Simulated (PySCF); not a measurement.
NMR data simulated for an unnamed compound:

1H NMR (400 MHz, computed): δ 4.74 (s, 2H), 1.76 (s, 6H).

13C{1H} NMR (computed): δ 221.4 (C), 102.2 (C), 75.2 (CH2), 23.1 (CH3).

[PySCF 2.14: shieldings: GIAO B97-2/pcSseg-2; PBE0-D3(BJ)/def2-TZVP geometry; a single conformation; one averaged value for each set of equivalent atoms; relativity neglected; isolated molecule]

Chemical shifts δ = σref − σ; 1H and 13C vs TMS, all at this level.

Which of these does the molecule contain: a non-aromatic C=C double bond, an OH group, a vinyl group CH=CH2, a carboxylic acid?

## Answers


- A non-aromatic C=C double bond: yes.
- An OH group: no.
- A vinyl group CH=CH2: no.
- A carboxylic acid: no.

The data belong to SMILES C=C=C(C)C, C5H8; they needn't prove each group on their own.

Carbon signals by region: 1 in the far downfield region (above 160 ppm), 1 in the sp2 and nitrile region (100–160 ppm), 1 at 50–100 ppm, 1 below 50 ppm. Above 160 ppm: 221.4, central carbon of an allene.

Shifts are as computed. Against solution values, carbons near 30 ppm lie about +3 ppm off and those near 130 ppm about +7 ppm. Of 1309 compounds with measured shifts, 239 miss one by over three times the rms of a fit or turn the order of signals round; such compounds aren't used in these exercises. Multiplicities follow the n + 1 count of equivalent neighbours, as no J values were calculated; m marks all less simple cases, F and P coupling included.

Time and hardware: the B97-2/pcSseg-2 NMR shielding run behind this (13 atoms in its input) took 34 s on 2 threads of Intel Xeon at 2.7 GHz, with a peak memory of 1.9 GiB. The host was shared, so the time is rough.
